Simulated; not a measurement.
Compare A (`OC=C=C1CO1`) with its isomer B (`C=C1CC(=O)O1`).

Isolated molecules relaxed with PBE0-D4/def2-TZVP; ΔE leaves out vibrations. CBS: MP2 limit from def2 TZ/QZ plus the TZ coupled-cluster correction, frozen cores. DFT in def2-TZVPP. B3LYP here is the variant with VWN-RPA as its local correlation; programs differ in this. Each species was taken in one conformer, which may not be the lowest.

A:

```xyz
10

O    -0.717    2.538    0.981
C    -0.158    1.341    1.279
C    -0.113    0.290    0.503
C    -0.008   -0.758   -0.236
C     0.591   -1.635   -1.200
O    -0.682   -1.897   -0.538
H    -1.089    2.488    0.094
H     0.265    1.348    2.279
H     0.511   -1.415   -2.261
H     1.399   -2.298   -0.901
```

B:

```xyz
10

C     1.476    0.755   -0.652
C     0.376    0.127   -0.303
C    -0.559    0.010    0.864
C    -1.281   -0.956   -0.061
O    -2.234   -1.649   -0.068
O    -0.359   -0.778   -1.079
H     1.953    1.433    0.042
H     1.918    0.606   -1.628
H    -0.157   -0.449    1.767
H    -1.133    0.901    1.119
```

Problem. Which is lower in electronic energy at CCSD(T)/CBS, and by how much? (An estimate is asked.)

Solution. The calculation gave: B, by 58.7 kcal/mol.

Problem. Give E(B) − E(A) in kcal/mol with PBE0-D4, B3LYP, MP2/def2-TZVPP, PBE-D4, CCSD/def2-TZVPP, r2SCAN-D4, B3LYP-D4. (Best estimate.)

Solution. The program gave: PBE0-D4 -57.8, B3LYP -55.4, MP2/def2-TZVPP -60.2, PBE-D4 -54.5, CCSD/def2-TZVPP -60.7, r2SCAN-D4 -56.7, B3LYP-D4 -56.3. None reverses the order clearly.

Largest T1 diagnostic: 0.015.

From PBE to PBE0 (25 % exact exchange), in def2-TZVPP and without D4, E(B) − E(A) moves by −3.4 kcal/mol. The D4 term adds −0.9 kcal/mol with B3LYP and −0.5 kcal/mol with PBE0; it sums over pairs of atoms, weighted by their polarisabilities, and B3LYP, whose exchange is more repulsive, gets the larger term.

Wall times of runs on species here (10 atoms): PBE-D4/def2-TZVPP single point (2 runs), 2.3 s each; PBE0-D4/def2-TZVPP single point (2 runs), 2.3 to 2.5 s each; B3LYP-D4/def2-TZVPP single point (2 runs), 3.7 to 4 s each; PBE0-D4/def2-TZVP relaxation (2 runs), 25 to 33 s each; PBE0-D4/def2-TZVP vibrational analysis, 2.5 min; CCSD(T)/def2-TZVPP single point (2 runs), 2.7 to 2.9 min each. They ran on 4 threads of Arm Neoverse V1. The hosts were shared with other jobs. The program was a development build.
